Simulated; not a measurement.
Results of r²SCANh (plane waves, PAW) for zinc-blende AlAs.

Numerical settings: plane-wave cutoff 600 eV, 8×8×8 k mesh, scalar-relativistic PAW data made under PBE.

Computed at the level's own relaxed cell.

Hill averages of the elastic tensor: K = 78.0 GPa, G = 46.0 GPa. Volume 22.766 Å³/atom, mean atomic mass 50.952 u.

Work out the density, the sound velocities of a polycrystal and the elastic Debye temperature at this level.

ρ = 1.66054 × 50.952/22.766 = 3.716 g/cm³. v_l = √[(K + 4G/3)/ρ] = 6.123 km/s and v_t = √(G/ρ) = 3.518 km/s. The mean follows from 3/v_m³ = 1/v_l³ + 2/v_t³: v_m = 3.907 km/s. Θ_D = (ħ/k_B) v_m (6π²/V)^(1/3) = 76.38 K Å s/km × 3.907 × 1.3753 Å⁻¹ = 410 K, counting all atoms of the cell.

The program is a code for electronic structure.
